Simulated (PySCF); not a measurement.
Compound: 1,2-hexadiene, C6H10.
Atom-mapped SMILES: `[CH2:1]=[C:2]=[CH:3][CH2:4][CH2:5][CH3:6]` (hydrogens: H7, H8 on C1; H9 on C3; H10, H11 on C4; H12, H13 on C5; H14, H15, H16 on C6)

Computed with PBE0-D3(BJ)/def2-SVP geometry optimisation, gas phase in PySCF 2.14.0.

Task: Give the optimised bond lengths and angles.

Result: 
| bond | length (Å) | order |
| --- | --- | --- |
| C1=C2 | 1.309 | double |
| C2=C3 | 1.310 | double |
| C3–C4 | 1.503 | single |
| C4–C5 | 1.528 | single |
| C5–C6 | 1.520 | single |
| C1–H7, C1–H8 | 1.095 | single |
| C3–H9 | 1.099 | single |
| C4–H10, C4–H11 | 1.104 | single |
| C5–H12, C5–H13 | 1.104 | single |
| C6–H14, C6–H15, C6–H16 | 1.101 | single |

Bonds in one row agree within 0.01 Å and their mean is given. Orders are formal, as drawn. A selection of angles:
| angle | degrees |
| --- | --- |
| C2–C1–H7 | 121.4 |
| H7–C1–H8 | 117.3 |
| C1–C2–C3 | 179.5 |
| C2–C3–C4 | 125.2 |
| C2–C3–H9 | 117.8 |
| C4–C3–H9 | 117.0 |
| C3–C4–C5 | 112.8 |
| C3–C4–H10 | 108.9 |
| C5–C4–H10 | 108.9 |
| H10–C4–H11 | 106.5 |
| C4–C5–C6 | 113.0 |
| C4–C5–H12 | 108.8 |
| C6–C5–H12 | 110.1 |
| H12–C5–H13 | 105.7 |
| C5–C6–H14 | 111.5 |
| H14–C6–H15 | 107.6 |

Torsions: C2–C3–C4–C5 114° (anticlinal); C3–C4–C5–C6 178° (antiperiplanar). The mirror-image conformer, all signs reversed, is as good.

The C–C distances run from 1.309 Å (C1=C2, drawn double) to 1.528 Å (C4–C5, drawn single), a spread of 0.219 Å.

Point group: C1 (no symmetry element, even within 0.4 Å). PBE0-D3(BJ)/def2-SVP frequencies: not computed here. The numbers are those of one conformer.

Run time: the PBE0-D3(BJ)/def2-SVP geometry optimisation behind this (16 atoms in its input) took 23 s (wall time) on one thread (processor not recorded).
